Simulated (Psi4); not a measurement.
# CH4ClSi− (SMILES C[SiH-]Cl) at CCSD/6-311+G(d,p)

Aim: the energy change on altering one bond length of CH4ClSi− at CCSD/6-311+G**, from 2 runs. 

The calculation is run with Psi4 1.11.

1 further run of the same task is left out (set aside as unsound or not needed).

## (1) The structure to begin with

The species is CH4ClSi− (7 atoms), meant as a singlet with charge -1. SMILES: `C[SiH-]Cl`. The coordinates come from a GFN2-xTB relaxation.

Bond lengths: C1–Si2 1.920 Å, Si2–Cl3 2.294 Å, C1–H4 1.094 Å, C1–H5 1.094 Å, C1–H6 1.091 Å, Si2–H7 1.499 Å. Angles: C1–Si2–Cl3 98.6°, C1–Si2–H7 99.2°, Cl3–Si2–H7 93.5°, Si2–C1–H4 109.0°, Si2–C1–H5 114.4°, Si2–C1–H6 111.4°, H4–C1–H5 107.7°, H4–C1–H6 106.9°, H5–C1–H6 107.1°.

## (2) A single-point energy at CCSD/6-311+G(d,p)

The input, ch4clsi.xyz:

```xyz
7
CH4ClSi
C     -0.597270     0.454470    -0.324430
Si     1.150300    -0.340110    -0.314080
Cl     0.626590    -2.308040     0.742940
H     -0.507860     1.506690    -0.611350
H     -1.117910     0.415410     0.636800
H     -1.246630    -0.021250    -1.061570
H      1.692770     0.292840     0.931680
```

The input, run.py:

```python
import psi4

psi4.set_memory(1600000000)
psi4.set_num_threads(1)
psi4.set_output_file('output.dat', False)

with open('ch4clsi.xyz') as f:
    atoms = ''.join(f.readlines()[2:])
mol = psi4.geometry('-1 1\n' + atoms + 'symmetry c1')

psi4.set_options({
    'basis': '6-311+G**',
    'puream': True,
    'e_convergence': 1e-09,
    'd_convergence': 1e-08,
    'scf_type': 'pk',
    'num_frozen_docc': 11,
})

e, wfn = psi4.energy('ccsd', return_wfn=True)
print(f'total energy {e:.8f} hartree = {e * 27.211386:.5f} eV')
```

The run is started by

```bash
python run.py
```

output.dat:

```text
[...]
  Running in c1 symmetry.
[...]
  Nuclear repulsion =  130.656704715982897
[...]
  Multiplicity = 1
[...]
  Nalpha       = 21
  Nbeta        = 21
[...]
    Number of basis functions: 106
[...]
   @RHF iter   1:  -788.57072232355267   -7.15911e-01   4.39751e-03 ADIIS/DIIS
[...]
   @RHF iter  12:  -788.69626186188498   -6.70752e-12   4.59572e-09 DIIS
[...]
    Orbital Energies [Eh]
    ---------------------
    Doubly Occupied:
       1A   -104.602431     2A    -68.580049     3A    -11.037581
       4A    -10.328693     5A     -7.796354     6A     -7.794951
       7A     -7.794842     8A     -5.922775     9A     -4.027972
      10A     -4.027072    11A     -4.026070    12A     -0.855024
      13A     -0.770161    14A     -0.459784    15A     -0.389889
      16A     -0.386793    17A     -0.280734    18A     -0.277815
      19A     -0.250159    20A     -0.227578    21A     -0.089493
[...]
  @RHF Final Energy:  -788.69626186188498
   => Energetics <=
    Nuclear Repulsion Energy =            130.6567047159828974
    One-Electron Energy =               -1358.8534999296148271
    Two-Electron Energy =                 439.5005333517469808
    Total Energy =                       -788.6962618618849774
[...]
 Multipole Moments:
 ------------------------------------------------------------------------------------
     Multipole            Electronic (a.u.)      Nuclear  (a.u.)        Total (a.u.)
 ------------------------------------------------------------------------------------
 L = 1.  Multiply by 2.5417464519 to convert [e a0] to [Debye]
 Dipole X            :          2.4758306           -3.3084882           -0.8326575
 Dipole Y            :         -6.8774473            7.1477920            0.2703447
 Dipole Z            :          1.6034850           -1.2620488            0.3414361
 Magnitude           :                                                    0.9396720
[...]
      * MP2 total energy                      = -789.091154130122732
[...]
      * CCSD total energy                     = -789.135353939685729
```

The script printed:

```text
total energy -789.13535394 hartree = -21473.46672 eV
```

Run time: 28 s. Hardware: 1 thread of Intel Xeon Platinum 8488C (Sapphire Rapids), shared host; peak memory 0.97 GiB.

## (3) The distorted shape, same level

The input, ch4clsi.xyz:

```xyz
7
CH4ClSi
C     -0.678648     0.359519    -0.511311
Si     1.068922    -0.435061    -0.500961
Cl     0.545212    -2.402991     0.556059
H     -0.589238     1.411739    -0.798231
H     -1.199288     0.320459     0.449919
H     -1.328008    -0.116201    -1.248451
H      1.692770     0.292840     0.931680
```

The input, ch4clsi.py:

```python
import psi4

psi4.set_memory(1600000000)
psi4.set_num_threads(1)
psi4.core.set_output_file('run.log', False)

with open('ch4clsi.xyz') as f:
    atoms = ''.join(f.readlines()[2:])
m = psi4.geometry('-1 1\n' + atoms + 'symmetry c1')

psi4.set_options({
    'basis': '6-311+G**',
    'puream': True,
    'e_convergence': 1e-09,
    'd_convergence': 1e-08,
    'scf_type': 'pk',
    'num_frozen_docc': 11,
})

result, w = psi4.energy('ccsd', return_wfn=True)
print(f'total energy {result:.8f} hartree = {result * 27.211386:.5f} eV')
for k, v in sorted(psi4.core.scalar_variables().items()):
    print(f'{k:45s} {v:18.10f}')
```

The run is started by

```bash
python ch4clsi.py
```

run.log:

```text
[...]
  Running in c1 symmetry.
[...]
  Nuclear repulsion =  129.773313715241926
[...]
  Multiplicity = 1
[...]
  Nalpha       = 21
  Nbeta        = 21
[...]
    Number of basis functions: 106
[...]
   @RHF iter   1:  -788.56351093974888   -7.83465e-01   4.38870e-03 DIIS/ADIIS
[...]
   @RHF iter  12:  -788.68858974600028   -5.34328e-12   3.61829e-09 DIIS
[...]
    Orbital Energies [Eh]
    ---------------------
    Doubly Occupied:
       1A   -104.605688     2A    -68.598573     3A    -11.041833
       4A    -10.331903     5A     -7.799569     6A     -7.798128
       7A     -7.798026     8A     -5.938361     9A     -4.043261
      10A     -4.042091    11A     -4.041186    12A     -0.858030
      13A     -0.774226    14A     -0.444332    15A     -0.393629
      16A     -0.390483    17A     -0.282113    18A     -0.270654
      19A     -0.252204    20A     -0.219312    21A     -0.096170
[...]
  @RHF Final Energy:  -788.68858974600028
   => Energetics <=
    Nuclear Repulsion Energy =            129.7733137152419260
    One-Electron Energy =               -1356.8842593000281340
    Two-Electron Energy =                 438.4223558387858475
    Total Energy =                       -788.6885897460002752
[...]
 Multipole Moments:
 ------------------------------------------------------------------------------------
     Multipole            Electronic (a.u.)      Nuclear  (a.u.)        Total (a.u.)
 ------------------------------------------------------------------------------------
 L = 1.  Multiply by 2.5417464519 to convert [e a0] to [Debye]
 Dipole X            :          2.2706641           -3.2351649           -0.9645008
 Dipole Y            :         -7.1181141            7.2333448            0.1152308
 Dipole Z            :          1.1183716           -1.0936651            0.0247064
 Magnitude           :                                                    0.9716740
[...]
      * MP2 total energy                      = -789.083418235338058
[...]
      * CCSD total energy                     = -789.128286555257887
```

Standard output:

```text
total energy -789.12828656 hartree = -21473.27441 eV
CC D1 DIAGNOSTIC                                    0.0285971855
CC D2 DIAGNOSTIC                                    0.1842128867
CC NEW D1 DIAGNOSTIC                                0.0285971855
CC T1 DIAGNOSTIC                                    0.0112574343
CCSD CORRELATION ENERGY                            -0.4396968093
CCSD DOUBLES ENERGY                                -0.4396968093
CCSD ITERATIONS                                    16.0000000000
CCSD OPPOSITE-SPIN CORRELATION ENERGY              -0.3546101135
CCSD SAME-SPIN CORRELATION ENERGY                  -0.0850866958
CCSD SINGLES ENERGY                                 0.0000000000
CCSD TOTAL ENERGY                                -789.1282865553
CURRENT CORRELATION ENERGY                         -0.4396968093
CURRENT ENERGY                                   -789.1282865553
CURRENT REFERENCE ENERGY                         -788.6885897460
DD SOLVATION ENERGY                                 0.0000000000
HF KINETIC ENERGY                                 788.5589331638
HF POTENTIAL ENERGY                             -1577.2475229098
HF TOTAL ENERGY                                  -788.6885897460
HF VIRIAL RATIO                                     2.0001644222
MP2 CORRELATION ENERGY                             -0.3948284893
MP2 DOUBLES ENERGY                                 -0.3948284893
MP2 OPPOSITE-SPIN CORRELATION ENERGY               -0.3058876207
MP2 SAME-SPIN CORRELATION ENERGY                   -0.0889408686
MP2 SINGLES ENERGY                                 -0.0000000000
MP2 TOTAL ENERGY                                 -789.0834182353
NUCLEAR REPULSION ENERGY                          129.7733137152
ONE-ELECTRON ENERGY                             -1356.8842593000
PCM POLARIZATION ENERGY                             0.0000000000
PE ENERGY                                           0.0000000000
SCF ITERATION ENERGY                             -788.6885897460
SCF ITERATIONS                                     12.0000000000
SCF TOTAL ENERGY                                 -788.6885897460
TWO-ELECTRON ENERGY                               438.4223558388
```

It took 28 s on 1 thread of Intel Xeon Platinum 8488C (Sapphire Rapids), shared host; peak memory 0.97 GiB.

## (4) Outcome

Level: CCSD/6-311+G**, 11 core orbitals frozen.

| quantity | value |
| --- | --- |
| first shape: total energy | -789.13535 Eh |
| first shape: HOMO energy (Hartree–Fock orbitals) | -2.44 eV |
| first shape: LUMO energy (Hartree–Fock orbitals) | 4.97 eV |
| first shape: HOMO–LUMO gap (to an unbound level, set by the basis) | 7.40 eV |
| first shape: correlation energy (11 core orbitals frozen) | -439.1 mEh |
| first shape: T1 diagnostic | 0.011 |
| distorted shape: total energy | -789.12829 Eh |
| distorted shape: HOMO energy (Hartree–Fock orbitals) | -2.62 eV |
| distorted shape: LUMO energy (Hartree–Fock orbitals) | 4.94 eV |
| distorted shape: HOMO–LUMO gap (to an unbound level, set by the basis) | 7.56 eV |
| distorted shape: correlation energy (11 core orbitals frozen) | -439.7 mEh |
| distorted shape: T1 diagnostic | 0.011 |
| energy change with the Si2–H7 bond stretched from 1.499 to 1.724 Å | 0.192 eV |

With the Si2–H7 bond stretched from 1.499 to 1.724 Å the energy rises by 0.19 eV (18.6 kJ/mol). The first shape isn't relaxed at this level, so the change isn't measured from a minimum.
